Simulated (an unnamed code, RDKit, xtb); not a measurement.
Molecule: methylamine, CH5N, net charge 0, singlet state. SMILES: CN

Atoms: C1, N2, H3, H4, H5, H6, H7. Bonds: C1-N2, C1-H3, C1-H6, C1-H7, N2-H4, N2-H5.

Optimised bond lengths (Å) and angles (degrees) at several levels: MMFF94 with RDKit; GFN2-xTB with xtb; wB97X-V/def2-TZVP with the unnamed code.

```json
[
 {"coordinate": "C1-N2", "MMFF94": "1.452", "GFN2-xTB": "1.452", "wB97X-V/def2-TZVP": "1.462"},
 {"coordinate": "C1-H3", "MMFF94": "1.094", "GFN2-xTB": "1.100", "wB97X-V/def2-TZVP": "1.100"},
 {"coordinate": "C1-H6", "MMFF94": "1.094", "GFN2-xTB": "1.090", "wB97X-V/def2-TZVP": "1.093"},
 {"coordinate": "N2-H4", "MMFF94": "1.019", "GFN2-xTB": "1.015", "wB97X-V/def2-TZVP": "1.013"},
 {"coordinate": "N2-C1-H3", "MMFF94": "110.6", "GFN2-xTB": "114.4", "wB97X-V/def2-TZVP": "114.9"},
 {"coordinate": "N2-C1-H6", "MMFF94": "110.2", "GFN2-xTB": "108.6", "wB97X-V/def2-TZVP": "109.2"}
]
```
